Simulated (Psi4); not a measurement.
**CH2AlN (SMILES N#[C][AlH2]): CAM-B3LYP/cc-pVTZ-DK (sfX2C, sweep point 2)**

What is the vertical singlet–triplet gap of CH2AlN at CAM-B3LYP/cc-pVTZ-DK (sfX2C, sweep point 2)? 

The results are computed with Psi4 1.11.

**1. Starting point**

The species is CH2AlN (5 atoms), meant as a singlet with charge 0. SMILES: `N#[C][AlH2]`. The shape is that of a PBE0-D4/def2-TZVP optimisation.

Bond lengths: N1–C2 1.154 Å, C2–Al3 1.938 Å, Al3–H4 1.573 Å, Al3–H5 1.572 Å. Angles: N1–C2–Al3 180.0°, C2–Al3–H4 117.0°, C2–Al3–H5 117.0°, H4–Al3–H5 126.1°.

**2. The energy at CAM-B3LYP/cc-pVTZ-DK (sfX2C, sweep point 2)**

Input file ch2aln.in:

```
memory 1.6 GB

molecule {
  0 1
  N      1.382300    -1.346000     1.394200
  C      0.714200    -0.698000     0.711800
  Al    -0.407200     0.390000    -0.434600
  H     -1.629700    -0.322900    -1.120200
  H     -0.009700     1.903200    -0.592600
  symmetry c1
}

set basis cc-pVTZ-DK
set puream true
set scf_type pk
set dft_radial_points 99
set dft_spherical_points 590
set relativistic x2c

e_tot, wfn = energy("cam-b3lyp", return_wfn=True)
```

Command:

```sh
$ psi4 -i ch2aln.in -o ch2aln.out -n 1
```

ch2aln.out:

```text
[...]
  Running in c1 symmetry.
[...]
  Nuclear repulsion =   69.014155576228063
[...]
  Multiplicity = 1
[...]
  Nalpha       = 14
  Nbeta        = 14
[...]
    Number of basis functions: 122
[...]
    WARNING: The X2C and Dirac Hamiltonians have substatially different eigenvalues!
             This is probably caused by the recontraction of the basis set.
[...]
   @RKS iter   1:  -336.84380911876116   -8.98279e-01   4.09556e-03 DIIS/ADIIS
[...]
   @RKS iter   7:  -336.95156806777004   -5.31992e-07   7.54107e-07 DIIS
[...]
    Orbital Energies [Eh]
    ---------------------
    Doubly Occupied:
       1A    -56.276608     2A    -14.406649     3A    -10.267118
       4A     -4.269415     5A     -2.809627     6A     -2.801984
       7A     -2.799916     8A     -0.987041     9A     -0.591232
      10A     -0.472192    11A     -0.425165    12A     -0.421345
      13A     -0.418299    14A     -0.390771
[...]
  @RKS Final Energy:  -336.95156806777004
   => Energetics <=
    Nuclear Repulsion Energy =             69.0141555762280632
    One-Electron Energy =                -600.9696687546355633
    Two-Electron Energy =                 218.6503112426978532
    DFT Exchange-Correlation Energy =     -23.6463661320603826
    Empirical Dispersion Energy =           0.0000000000000000
    VV10 Nonlocal Energy =                  0.0000000000000000
    Total Energy =                       -336.9515680677700402
[...]
 Multipole Moments:
 ------------------------------------------------------------------------------------
     Multipole            Electronic (a.u.)      Nuclear  (a.u.)        Total (a.u.)
 ------------------------------------------------------------------------------------
 L = 1.  Multiply by 2.5417464519 to convert [e a0] to [Debye]
 Dipole X            :          0.6482775           -1.4258200           -0.7775425
 Dipole Y            :         -0.6287997            1.3831863            0.7543866
 Dipole Z            :          0.6632158           -1.4576532           -0.7944374
 Magnitude           :                                                    1.3434293
[...]
```

Run time: 26 s. Hardware: 1 thread of AMD EPYC 7B13 (Zen 3), shared host; peak memory 1.2 GiB.

**3. The triplet, same level**

Input file job.inp:

```
memory 1600 mb

molecule geom {
  0 3
  N      1.382300    -1.346000     1.394200
  C      0.714200    -0.698000     0.711800
  Al    -0.407200     0.390000    -0.434600
  H     -1.629700    -0.322900    -1.120200
  H     -0.009700     1.903200    -0.592600
  units angstrom
  symmetry c1
}

set globals {
  basis cc-pVTZ-DK
  reference uks
  puream true
  scf_type pk
  dft_radial_points 99
  dft_spherical_points 590
  maxiter 100
  relativistic x2c
}

energy("cam-b3lyp")
```

Command:

```sh
$ psi4 -n 1 job.inp job.out
```

job.out:

```text
[...]
  Running in c1 symmetry.
[...]
  Nuclear repulsion =   69.014155576228063
[...]
  Multiplicity = 3
[...]
  Nalpha       = 15
  Nbeta        = 13
[...]
    Number of basis functions: 122
[...]
    WARNING: The X2C and Dirac Hamiltonians have substatially different eigenvalues!
             This is probably caused by the recontraction of the basis set.
[...]
   @UKS iter   1:  -336.41628960976448   -4.70759e-01   6.01221e-03 ADIIS/DIIS
[...]
   @UKS iter  13:  -336.76108393683739   -2.01648e-07   4.84733e-07 DIIS
[...]
   @S^2 Observed:                2.023873763E+00
[...]
    Orbital Energies [Eh]
    ---------------------
    Alpha Occupied:
       1A    -56.273217     2A    -14.405485     3A    -10.271629
       4A     -4.268473     5A     -2.805769     6A     -2.805099
       7A     -2.800659     8A     -0.992974     9A     -0.613419
      10A     -0.519712    11A     -0.500473    12A     -0.429774
      13A     -0.423100    14A     -0.421001    15A     -0.209801
    Alpha Virtual:
      16A      0.006671    17A      0.028396    18A      0.042874
      19A      0.068419    20A      0.099974    21A      0.119059
      22A      0.137803    23A      0.163261    24A      0.197927
      25A      0.215270    26A      0.263708    27A      0.272134
[...]
  @UKS Final Energy:  -336.76108393683739
   => Energetics <=
    Nuclear Repulsion Energy =             69.0141555762280632
    One-Electron Energy =                -600.7091735355541005
    Two-Electron Energy =                 218.5213310816984063
    DFT Exchange-Correlation Energy =     -23.5873970592097564
    Empirical Dispersion Energy =           0.0000000000000000
    VV10 Nonlocal Energy =                  0.0000000000000000
    Total Energy =                       -336.7610839368373945
  UHF NO Occupations:
  HONO-2 :   13  A 1.9934574
  HONO-1 :   14  A 1.0000000
[...]
 Multipole Moments:
 ------------------------------------------------------------------------------------
     Multipole            Electronic (a.u.)      Nuclear  (a.u.)        Total (a.u.)
 ------------------------------------------------------------------------------------
 L = 1.  Multiply by 2.5417464519 to convert [e a0] to [Debye]
 Dipole X            :          0.3836161           -1.4258200           -1.0422039
 Dipole Y            :         -0.3723691            1.3831863            1.0108173
 Dipole Z            :          0.3924078           -1.4576532           -1.0652454
 Magnitude           :                                                    1.8007466
[...]
```

Run time: 49 s. Hardware: 1 thread of AMD EPYC 7B13 (Zen 3), shared host; peak memory 1.2 GiB.

**4. Results**

Level: CAM-B3LYP/cc-pVTZ-DK (sfX2C, sweep point 2).

| quantity | value |
| --- | --- |
| singlet: total energy | -336.95157 Eh |
| singlet: dipole moment | 3.41 D |
| singlet: HOMO energy | -10.63 eV |
| singlet: LUMO energy | -1.61 eV |
| singlet: HOMO–LUMO gap | 9.03 eV |
| triplet: total energy | -336.76108 Eh |
| triplet: dipole moment | 4.58 D |
| triplet: HOMO energy (highest over α and β) | -5.71 eV |
| triplet: ⟨S²⟩ | 2.024 |
| vertical energy of the triplet above the singlet | 5.183 eV |

At this shape the triplet lies 5.18 eV (500 kJ/mol) above the singlet.
